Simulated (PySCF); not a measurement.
Donors bound to Al(Cl)3. Isolated molecules, 0 K electronic values unless said otherwise. One relaxed conformer stands for each flexible species; it need not be the lowest. Strings in code marks are SMILES.

All values below come from PBE-D3(BJ)/def2-TZVP // PBE0-D3(BJ)/def2-SVP (PySCF 2.14.0). All candidates: neutral, multiplicity 1. Delta-SCF ions had no search for a lower state. 

- vertical ionisation energy (Delta-SCF) = 12.69 eV
- LUMO = -0.05 eV
- HOMO = -6.98 eV

Question: Which member has these values?
A. `c1ccncc1`
B. `O`
C. `[Cl][Al]([Cl])[Cl]`
D. [Al(Cl)3(pyridine)]

Answer: B, `O`. The others give `c1ccncc1`: 9.26 eV, -1.78 eV, -5.83 eV; `[Cl][Al]([Cl])[Cl]`: 10.85 eV, -2.19 eV, -7.96 eV; [Al(Cl)3(pyridine)]: 9.46 eV, -3.47 eV, -6.85 eV
